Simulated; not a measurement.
Telling isomers of CH6OSi apart by their spectra

These gas-phase data were calculated for one isomer of CH6OSi at B3LYP-D4/def2-TZVP (harmonic, unscaled wavenumbers; equilibrium rotational constants with average atomic masses):

- rotational constants: 26.07, 5.058, 4.628 GHz
- all wavenumbers above 1500 cm⁻¹: 3797, 3072, 2985, 2238, 2216, 2207

Candidates:

(1) `CO[SiH3]`, a singlet
(2) `C[SiH2]O`, a singlet
(3) `OC[SiH3]`, a singlet

Assign the data to one candidate and say why.

Candidate (3). The band at 3797 cm⁻¹ lies where the O–H stretch is expected; (1) has no mode between 3300 and 4000 cm⁻¹. 3 modes lie between 2000 and 2380 cm⁻¹, one for each Si–H bond, while (2) has 2.

The same quantities for all candidates:

|  | rotational constants (GHz) | wavenumbers above 1500 cm⁻¹ | E above the lowest, B3LYP-D4/def2-TZVP (kcal/mol) |
| --- | --- | --- | --- |
| (1) | 34.22, 5.549, 5.219 | 3100, 3048, 2997, 2259, 2204, 2199, 1503, 1501 | 21.6 |
| (2) | 19.7, 6.449, 5.386 | 3873, 3101, 3091, 3024, 2238, 2187 | 0.0 |
| (3) | 26.07, 5.058, 4.628 | 3797, 3072, 2985, 2238, 2216, 2207 | 48.3 |

Each candidate is one conformer. Programs: an electronic-structure code.

Timing: 6 timed runs behind this (inputs of 9 atoms) took 23 s to 2.7 min of wall time each (median 1.7 min), on 2 threads of Intel Xeon at 2.5 GHz (Skylake/Cascade Lake). Launch command: `dft run input.yaml --threads 2 --pin off --max-ram 4350MiB --events-out events.jsonl --progress --plain --runs-dir runs`. The hosts were shared, and the program was a development build.
